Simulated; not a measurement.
# Reading a saddle point

A first-order saddle point of AlNH$_{8}$O, singlet, PBE0-D4/def2-TZVP, with one imaginary mode of 1047i cm⁻¹:

Al1  (-0.444, -1.246, -0.268)
H2  (1.082, -1.051, 0.623)
H3  (0.005, -2.088, -1.538)
H4  (-1.421, -1.795, 0.861)
H5  (0.307, 1.146, 0.072)
N6  (-0.781, 0.585, -0.642)
H7  (1.217, -0.111, 0.686)
O8  (1.277, 1.200, 0.628)
H9  (-0.715, 0.849, -1.619)
H10  (-1.672, 0.927, -0.303)
H11  (1.145, 1.584, 1.500)
(Å)

Program: an electronic-structure code. Basis: def2-TZVPP and def2-QZVPP. Cores are frozen in the correlated methods. Extrapolation: Hartree–Fock as exp(−7.88 √X), correlation as X^−2.97.

Q: Which contacts change along the imaginary mode, and what lies on either side? (A judgement: the text doesn't fix the answer.)

A: By the calculation: The step is AlH₃ + H₂O + NH₃ → AlNH₄ ([NH2][AlH2]) + H₂O + H₂, with the molecules in contact on both sides. Shortening one way: Al1–N6, H2–H7, H5–O8; lengthening the same way: Al1–H2, H5–N6, H7–O8.
```tsv
pair	one side (Å)	saddle (Å)	other side (Å)
Al1–N6	2.03	1.90	1.80
H2–H7	1.76	0.95	0.76
H5–O8	1.93	1.12	0.98
Al1–H2	1.62	1.78	2.21
H5–N6	1.03	1.42	1.95
H7–O8	0.97	1.31	2.16
```

Q: Which side is lower, and how far does the saddle lie above each? (An estimate is asked for; the value comes from the calculation.)

A: Computed: The side with Al1–H2, H5–N6, H7–O8 short is lower by 14.00 kcal/mol; the saddle lies 28.27 kcal/mol above it and 14.28 kcal/mol above the other (CCSD(T) at an estimated basis limit (MP2 extrapolated from triple and quadruple zeta, plus CCSD(T) − MP2 in triple zeta); electronic energies).

The T1 diagnostic stays at or below 0.011.

The step is the kind of exchange with an N–H group that builds nitride films in atomic layer and chemical vapour deposition.

Labels in which every atom is bracketed show which atoms are joined, not bond orders.

For scale, one of the runs: CCSD(T)/def2-TZVPP, 216 basis functions, launched by `dft run in.yaml --threads 4 --pin off --events-out ev --progress --plain --max-ram 9574MiB`. Time: 24 s of wall clock on 4 CPU threads of an Intel Xeon Platinum 8375C; the host was shared. Peak host memory: 3.2 GiB.
